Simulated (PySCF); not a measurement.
Order these species by their calculated properties.

All species are isolated and taken at one optimised geometry, non-relativistic unless stated. Electronic properties by PySCF.

The conformers computed, where there is a choice (atom-mapped SMILES and torsion angles):
- `[H]/[N:4]=[CH:3]\[C:2](=[CH2:1])[O:5][CH3:6]`: C1–C2–C3–N4 179°, C1–C2–O5–C6 0°

The conformers of `C=C[P@H+]1CC=C([SiH3])C1`, `C1=CC2C3C1C23` and `[BH3-][O+]1CCC[C@H]1CF` aren't listed.

Question: Rank by lowest singlet excitation, lowest first (TDDFT B3LYP/def2-SVPD at PBE0-D3(BJ)/def2-SVP geometries).
A. `C1C[P@H+](C=C)CC=1[SiH3]`
B. `C1=CC2C3C1C23`
C. `[H]/N=C\C(=C)OC`
D. `[BH3-][O+]1CCC[C@H]1CF`
E. `C#CC1=CNC=C1Cl`
F. `C[Se][Cu]<-[AsH3]`

Answer: F (2.88 eV), C (4.71 eV), A (4.91 eV), E (5.35 eV), B (5.55 eV), D (6.77 eV).

Question: Give the two extremes of that set as wavelengths.

Answer: `C[Se][Cu]<-[AsH3]`: 430 nm; `[BH3-][O+]1CCC[C@H]1CF`: 183 nm.

Question: Rank by electronic spatial extent ⟨r²⟩ about the centre of nuclear charge, lowest first (CAM-B3LYP/def2-SVPD at PBE0-D3(BJ)/def2-SVP geometries).
A. `C#C[C@H]1C=CC1`
B. `[Si]1[Si][Si][Si]1` [singlet]
C. `C(C)C#CC#C`
D. `C12C3C1C1C2C31`

Answer: D (362 bohr²), A (565 bohr²), B (657 bohr²), C (906 bohr²).

Question: By how much do the two ends of that ranking differ?

Answer: By 544 bohr², between `C#CC#CCC` and `C12C3C1C1C2C31`.

Question: Rank by static isotropic polarisability, lowest first (B3LYP/def2-SVPD at PBE0-D3(BJ)/def2-SVP geometries).
A. `C=C[P@H+]1CC=C([SiH3])C1`
B. `[BH3-][O+]1CCC[C@H]1CF`
C. `C#Cc1c[nH]cc1Cl`
D. `C[Se][Cu]<-[AsH3]`
E. `[H]/N=C\C(=C)OC`
F. `C1=CC2C3C1C23`

Answer: F (60.8 au), E (64.6 au), B (81.2 au), C (91.7 au), D (110.3 au), A (116.4 au).

Question: By how much do the two ends of that ranking differ?

Answer: By 55.6 au, between `C=C[P@H+]1CC=C([SiH3])C1` and `C1=CC2C3C1C23`.

Question: Rank by HOMO–LUMO gap, lowest first (B3LYP/def2-SVPD at PBE0-D3(BJ)/def2-SVP geometries).
A. `C[Se][Cu]<-[AsH3]`
B. `C#Cc1c[nH]cc1Cl`
C. `C1=CC2C3C1C23`
D. `[BH3-][O+]1CCC[C@H]1CF`
E. `[H]/N=C\C(=C)OC`

Answer: A (3.69 eV), E (5.59 eV), B (5.88 eV), C (6.07 eV), D (7.49 eV).

Question: Give the two extremes of that set in kcal/mol.

Answer: `C[Se][Cu]<-[AsH3]`: 85 kcal/mol; `[BH3-][O+]1CCC[C@H]1CF`: 173 kcal/mol.

Question: Rank by lowest triplet excitation (Tamm–Dancoff), highest first (TDA B3LYP/def2-SVPD at PBE0-D3(BJ)/def2-SVP geometries).
A. `C=C[P@H+]1CC=C([SiH3])C1`
B. `C(F)[C@H]1[O+](CCC1)[BH3-]`
C. `C[Se][Cu]<-[AsH3]`
D. `C1=CC2C3C1C23`

Answer: B (6.68 eV), A (4.17 eV), D (3.62 eV), C (2.82 eV).

Question: Rank by smallest rotational constant, lowest first (PBE0-D3(BJ)/def2-SVP).
A. `C[Se][Cu]<-[AsH3]`
B. `[Si]1[Si][Si][Si]1` [singlet]
C. `c1ccccc1` [SMILES of the parent framework; charge -1 and doublet state]
D. `C#Cc1c[nH]cc1Cl`
E. `C=C1C=CC=C1`

Answer: A (0.511 GHz), D (0.982 GHz), B (1.683 GHz), E (2.603 GHz), C (2.765 GHz).

Question: Give the two extremes of that set in cm⁻¹.

Answer: `C[Se][Cu]<-[AsH3]`: 0.0171 cm⁻¹; `c1ccccc1` [charge -1 and doublet state]: 0.0922 cm⁻¹.

Wall time of the runs: PBE0-D3(BJ)/def2-SVP geometry optimisation (5 runs, 4 to 12 atoms), 8 s to 2.6 min each; TDDFT CAM-B3LYP/def2-SVPD (4 runs, 4 to 12 atoms), 20 s to 1.9 min each; TDDFT B3LYP/def2-SVPD (6 runs, 10 to 20 atoms), 18 s to 6.9 min each. They ran on one thread of various AMD EPYC and Arm Neoverse processors (where recorded). The times give a sense of scale, and aren't a controlled comparison. Some hosts were shared with other jobs, which can slow a run.
